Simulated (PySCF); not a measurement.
# H2O: NMR shifts at several levels of theory

Aim: compute the NMR shifts of H2O (`O`) at several levels, and see how far they spread and what each costs.

The runs use PySCF 2.14.0, with density-fitted response routines of our own; the level of theory stands in each step. All values are computed, except where a source is named. Atoms count from 0, in the outputs and in this text.

## Step 1: The molecule as given

3 atoms, charge 0, multiplicity 1; geometry from: GFN2-xTB.

Bonds of the start (Å): O0–H1 0.96, O0–H2 0.96.

## Step 2: Shielding tensors: mPW1PW91/6-31G*

The job: settings as JSON, then the geometry in Å.

```
{"job": {"kind": "nmr", "xc": "mPW1PW91", "basis": "6-31G*", "pop": false}, "charge": 0, "multiplicity": 1}
O      0.004291     0.378521    -0.002555
H     -0.768585    -0.189524    -0.011120
H      0.775774    -0.191535     0.001121
```

Method: GIAO mPW1PW91/6-31G* NMR shielding, non-relativistic, gas phase.

Command:

```bash
$ OMP_NUM_THREADS=1 python probes_run.py task.json out
```

This one command runs all jobs of the session in turn.

Output:

```text
coarse grid: 2328 points
cycle   1  E = -76.3153730859  dE =  5.204e-03  |g| = 6.604e-01  |ddm| = 1.217e+00
cycle   2  E = -76.2659951385  dE =  4.938e-02  |g| = 8.424e-01  |ddm| = 9.688e-01
cycle   3  E = -76.3967498435  dE = -1.308e-01  |g| = 2.159e-02  |ddm| = 5.720e-01
cycle   4  E = -76.3968371330  dE = -8.729e-05  |g| = 2.430e-03  |ddm| = 1.262e-02
cycle   5  E = -76.3968383064  dE = -1.173e-06  |g| = 1.869e-04  |ddm| = 1.532e-03
final grid: 21952 points
cycle   6  E = -76.3862990743  dE = -4.723e-06  |g| = 4.742e-04  |ddm| = 4.132e-03
cycle   7  E = -76.3862991058  dE = -3.159e-08  |g| = 3.089e-04  |ddm| = 4.450e-04
cycle   8  E = -76.3862991201  dE = -1.422e-08  |g| = 1.387e-04  |ddm| = 2.811e-04
cycle   9  E = -76.3862991235  dE = -3.441e-09  |g| = 8.042e-06  |ddm| = 7.993e-05
cycle  10  E = -76.3862991235  dE = -1.424e-11  |g| = 5.901e-07  |ddm| = 6.120e-06
converged SCF energy = -76.3862991235

GIAO shielding tensors (ppm)
atom      isotropic    diamagn.    paramagn.     s11        s22        s33       span
  0 O      325.074     389.830     -64.756    299.559    322.666    352.998     53.439
  1 H       32.041      28.808       3.233     25.218     26.708     44.196     18.979
  2 H       32.040      28.806       3.234     25.217     26.708     44.194     18.978
```

Wall time 0.4 s (1 thread, shared host).

Shifts follow as δ = σ(reference) − σ, with reference shieldings (ppm) from runs at the same level and on the same kind of geometry: 1H TMS 32.45, 17O H2O 325.1. The references are single molecules in the gas phase, so shifts against H2O, NH3, PH3, H3PO4 or CFCl3 are not on the usual liquid scales and can be off by tens of ppm. This molecule is itself the reference for 17O, where its shift is zero by definition. Atoms listed in one row are averaged.

```
 atoms            environment  σ (ppm)  δ (ppm)
H1, H2  hydrogen on an oxygen    32.04     0.41
    O0   oxygen bonded to 2 H    325.1      0.0
```

## Step 3: Shielding tensors: WP04/6-31G*

The job: settings as JSON, then the geometry in Å.

```
{"job": {"kind": "nmr", "xc": "WP04", "basis": "6-31G*", "pop": false}, "charge": 0, "multiplicity": 1}
O      0.004291     0.378521    -0.002555
H     -0.768585    -0.189524    -0.011120
H      0.775774    -0.191535     0.001121
```

Method: GIAO WP04/6-31G* NMR shielding, non-relativistic, gas phase.

Output:

```text
coarse grid: 2328 points
cycle   1  E = -77.8044161117  dE =  6.973e-02  |g| = 9.034e-01  |ddm| = 1.287e+00
cycle   2  E = -77.6315002335  dE =  1.729e-01  |g| = 1.305e+00  |ddm| = 1.466e+00
cycle   3  E = -77.9567977732  dE = -3.253e-01  |g| = 2.424e-02  |ddm| = 9.576e-01
cycle   4  E = -77.9569182354  dE = -1.205e-04  |g| = 4.552e-03  |ddm| = 2.057e-02
cycle   5  E = -77.9569220928  dE = -3.857e-06  |g| = 4.998e-04  |ddm| = 2.444e-03
final grid: 21952 points
cycle   6  E = -77.9416480514  dE = -8.877e-06  |g| = 1.666e-03  |ddm| = 5.668e-03
cycle   7  E = -77.9416476079  dE =  4.436e-07  |g| = 2.338e-03  |ddm| = 2.558e-03
cycle   8  E = -77.9416485930  dE = -9.851e-07  |g| = 7.711e-05  |ddm| = 1.440e-03
cycle   9  E = -77.9416485941  dE = -1.085e-09  |g| = 1.430e-05  |ddm| = 5.629e-05
cycle  10  E = -77.9416485941  dE = -4.073e-11  |g| = 6.432e-07  |ddm| = 8.035e-06
converged SCF energy = -77.9416485941

GIAO shielding tensors (ppm)
atom      isotropic    diamagn.    paramagn.     s11        s22        s33       span
  0 O      314.460     391.705     -77.244    286.844    308.653    347.884     61.040
  1 H       32.030      28.794       3.236     25.378     27.110     43.602     18.224
  2 H       32.029      28.791       3.237     25.377     27.109     43.600     18.223
```

Run time: 0.2 s. Hardware: 1 thread, shared host.

Key values: δ O0 0.0, H1 0.64 ppm (means over like atoms).

## Step 4: Shielding tensors: B97-2/6-31G*

The job: settings as JSON, then the geometry in Å.

```
{"job": {"kind": "nmr", "xc": "B97-2", "basis": "6-31G*", "pop": false}, "charge": 0, "multiplicity": 1}
O      0.004291     0.378521    -0.002555
H     -0.768585    -0.189524    -0.011120
H      0.775774    -0.191535     0.001121
```

Method: GIAO B97-2/6-31G* NMR shielding, non-relativistic, gas phase.

Output:

```text
coarse grid: 2328 points
cycle   1  E = -76.3043326271  dE =  1.222e-02  |g| = 6.712e-01  |ddm| = 1.223e+00
cycle   2  E = -76.2460792684  dE =  5.825e-02  |g| = 8.751e-01  |ddm| = 1.013e+00
cycle   3  E = -76.3889521885  dE = -1.429e-01  |g| = 2.081e-02  |ddm| = 6.075e-01
cycle   4  E = -76.3890340094  dE = -8.182e-05  |g| = 2.704e-03  |ddm| = 1.272e-02
cycle   5  E = -76.3890354273  dE = -1.418e-06  |g| = 1.807e-04  |ddm| = 1.606e-03
final grid: 21952 points
cycle   6  E = -76.3812673303  dE = -3.142e-06  |g| = 1.075e-03  |ddm| = 4.845e-03
cycle   7  E = -76.3812672043  dE =  1.260e-07  |g| = 1.372e-03  |ddm| = 1.432e-03
cycle   8  E = -76.3812675434  dE = -3.391e-07  |g| = 2.757e-05  |ddm| = 8.611e-04
cycle   9  E = -76.3812675436  dE = -1.723e-10  |g| = 3.103e-06  |ddm| = 1.875e-05
converged SCF energy = -76.3812675436

GIAO shielding tensors (ppm)
atom      isotropic    diamagn.    paramagn.     s11        s22        s33       span
  0 O      323.637     389.886     -66.250    297.725    321.285    351.899     54.174
  1 H       32.127      28.874       3.253     25.336     26.863     44.182     18.846
  2 H       32.126      28.872       3.254     25.335     26.863     44.180     18.845
```

Run time: 0.2 s. Hardware: 1 thread, shared host.

In short: δ O0 0.0, H1 0.40 ppm (means over like atoms).

## Step 5: Nuclear shieldings: BHandHLYP/6-31G*

The job: settings as JSON, then the geometry in Å.

```
{"job": {"kind": "nmr", "xc": "BHandHLYP", "basis": "6-31G*", "pop": false}, "charge": 0, "multiplicity": 1}
O      0.004291     0.378521    -0.002555
H     -0.768585    -0.189524    -0.011120
H      0.775774    -0.191535     0.001121
```

Level: GIAO BHandHLYP/6-31G* NMR shielding, non-relativistic, gas phase.

Output:

```text
coarse grid: 2328 points
cycle   1  E = -76.3095921682  dE = -4.519e-02  |g| = 5.815e-01  |ddm| = 1.201e+00
cycle   2  E = -76.3143960428  dE = -4.804e-03  |g| = 5.751e-01  |ddm| = 7.068e-01
cycle   3  E = -76.3733838667  dE = -5.899e-02  |g| = 1.942e-02  |ddm| = 3.621e-01
cycle   4  E = -76.3734602603  dE = -7.639e-05  |g| = 2.814e-03  |ddm| = 1.147e-02
cycle   5  E = -76.3734625012  dE = -2.241e-06  |g| = 3.185e-04  |ddm| = 2.483e-03
final grid: 21952 points
cycle   6  E = -76.3661890918  dE = -2.426e-06  |g| = 1.341e-03  |ddm| = 2.675e-03
cycle   7  E = -76.3661891587  dE = -6.688e-08  |g| = 1.319e-03  |ddm| = 1.744e-03
cycle   8  E = -76.3661894653  dE = -3.066e-07  |g| = 5.623e-05  |ddm| = 7.759e-04
cycle   9  E = -76.3661894668  dE = -1.489e-09  |g| = 6.404e-06  |ddm| = 8.788e-05
cycle  10  E = -76.3661894668  dE = -1.829e-11  |g| = 1.264e-06  |ddm| = 9.468e-06
converged SCF energy = -76.3661894668

GIAO shielding tensors (ppm)
atom      isotropic    diamagn.    paramagn.     s11        s22        s33       span
  0 O      326.443     390.372     -63.928    301.855    323.114    354.362     52.507
  1 H       31.857      28.693       3.164     24.968     26.415     44.189     19.221
  2 H       31.856      28.691       3.165     24.967     26.415     44.187     19.220
```

Run time: 0.2 s. Hardware: 1 thread, shared host.

This run: δ O0 0.0, H1 0.77 ppm (means over like atoms).

## Step 6: Shielding tensors: CAM-B3LYP/6-31G*

The job: settings as JSON, then the geometry in Å.

```
{"job": {"kind": "nmr", "xc": "CAM-B3LYP", "basis": "6-31G*", "pop": false}, "charge": 0, "multiplicity": 1}
O      0.004291     0.378521    -0.002555
H     -0.768585    -0.189524    -0.011120
H      0.775774    -0.191535     0.001121
```

With the program's defaults for keys left out, this is: GIAO CAM-B3LYP/6-31G* NMR shielding, non-relativistic, gas phase.

Output:

```text
coarse grid: 2328 points
cycle   1  E = -76.3135715882  dE = -3.022e-02  |g| = 6.355e-01  |ddm| = 1.208e+00
cycle   2  E = -76.3034569797  dE =  1.011e-02  |g| = 6.959e-01  |ddm| = 8.080e-01
cycle   3  E = -76.3887962680  dE = -8.534e-02  |g| = 2.149e-02  |ddm| = 4.249e-01
cycle   4  E = -76.3888830504  dE = -8.678e-05  |g| = 2.918e-03  |ddm| = 1.286e-02
cycle   5  E = -76.3888851671  dE = -2.117e-06  |g| = 4.126e-04  |ddm| = 2.738e-03
final grid: 21952 points
cycle   6  E = -76.3780756269  dE = -4.262e-06  |g| = 1.924e-03  |ddm| = 3.749e-03
cycle   7  E = -76.3780755558  dE =  7.112e-08  |g| = 2.118e-03  |ddm| = 2.470e-03
cycle   8  E = -76.3780763346  dE = -7.789e-07  |g| = 5.123e-05  |ddm| = 1.215e-03
cycle   9  E = -76.3780763358  dE = -1.166e-09  |g| = 9.608e-06  |ddm| = 7.600e-05
cycle  10  E = -76.3780763358  dE = -3.214e-11  |g| = 1.282e-06  |ddm| = 1.239e-05
converged SCF energy = -76.3780763358

GIAO shielding tensors (ppm)
atom      isotropic    diamagn.    paramagn.     s11        s22        s33       span
  0 O      327.336     389.110     -61.774    302.955    325.125    353.927     50.972
  1 H       31.966      28.818       3.148     25.128     26.634     44.137     19.009
  2 H       31.965      28.816       3.149     25.127     26.634     44.135     19.007
```

Wall time 0.2 s (1 thread, shared host).

This run: δ O0 0.0, H1 0.50 ppm (means over like atoms).

## Step 7: Shielding tensors: wB97X-D/6-31G*

The job: settings as JSON, then the geometry in Å.

```
{"job": {"kind": "nmr", "xc": "wB97X-D", "basis": "6-31G*", "pop": false}, "charge": 0, "multiplicity": 1}
O      0.004291     0.378521    -0.002555
H     -0.768585    -0.189524    -0.011120
H      0.775774    -0.191535     0.001121
```

Method: GIAO wB97X-D/6-31G* NMR shielding, non-relativistic, gas phase.

Output:

```text
coarse grid: 2328 points
cycle   1  E = -76.3228818855  dE = -5.198e-02  |g| = 6.278e-01  |ddm| = 1.207e+00
cycle   2  E = -76.3282642367  dE = -5.382e-03  |g| = 6.222e-01  |ddm| = 7.318e-01
cycle   3  E = -76.3961399300  dE = -6.788e-02  |g| = 2.147e-02  |ddm| = 3.678e-01
cycle   4  E = -76.3962252213  dE = -8.529e-05  |g| = 2.590e-03  |ddm| = 1.159e-02
cycle   5  E = -76.3962273475  dE = -2.126e-06  |g| = 2.881e-04  |ddm| = 2.736e-03
final grid: 21952 points
cycle   6  E = -76.3851306086  dE = -4.763e-06  |g| = 3.355e-03  |ddm| = 5.062e-03
cycle   7  E = -76.3851307312  dE = -1.226e-07  |g| = 3.225e-03  |ddm| = 3.639e-03
cycle   8  E = -76.3851325706  dE = -1.839e-06  |g| = 1.467e-04  |ddm| = 1.933e-03
cycle   9  E = -76.3851325778  dE = -7.180e-09  |g| = 2.032e-05  |ddm| = 2.178e-04
cycle  10  E = -76.3851325780  dE = -2.050e-10  |g| = 3.781e-06  |ddm| = 4.619e-05
converged SCF energy = -76.3851325780

GIAO shielding tensors (ppm)
atom      isotropic    diamagn.    paramagn.     s11        s22        s33       span
  0 O      326.674     390.227     -63.553    300.904    323.475    355.644     54.740
  1 H       31.998      28.864       3.134     25.156     26.594     44.243     19.086
  2 H       31.996      28.862       3.135     25.156     26.593     44.241     19.085
```

Run time: 0.2 s. Hardware: 1 thread, shared host.

Key values: δ O0 0.0, H1 0.52 ppm (means over like atoms).

(Part 1 of 2 ends here.)
